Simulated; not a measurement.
Chalcopyrite CdSnP2 was calculated with r²SCAN (plane waves, PAW).

Run with plane-wave cutoff 560 eV, 8×8×8 k mesh, Fermi–Dirac smearing 0.01 eV, scalar-relativistic PAW data made under PBE.

The volume scan:

| V (Å³/atom) | E − E_lowest (meV/atom) | P (GPa) |
|---|---|---|
| 24.498 | 8.93 | 2.912 |
| 25.008 | 2.15 | 1.375 |
| 25.519 | 0.00 | 0.001 |
| 26.029 | 1.99 | -1.228 |
| 26.539 | 7.68 | -2.326 |

Estimate the bulk modulus from the pressures at 25.008 and 26.029 Å³/atom, and compare it with a fit to all energies.

B = −V dP/dV. Between V = 25.008 and 26.029 Å³/atom, dP/dV = (-1.228 − (1.375))/(26.029 − 25.008) = -2.55 GPa per Å³/atom; at the midpoint 25.518 Å³/atom this gives B ≈ 65.1 GPa. The third-order Birch–Murnaghan fit gives V0 = 25.519 Å³/atom, B0 = 64.9 GPa, B′ = 4.6, which lies within 1 % of that estimate.

Shape and atoms are relaxed at each volume.

Note: the relaxation could not lower the start's symmetry, so the cell can be a saddle point above a distorted one.

Spin–orbit coupling is not included.

The computed numbers hold no vibrational or temperature effects.

The program is a code for electronic structure.
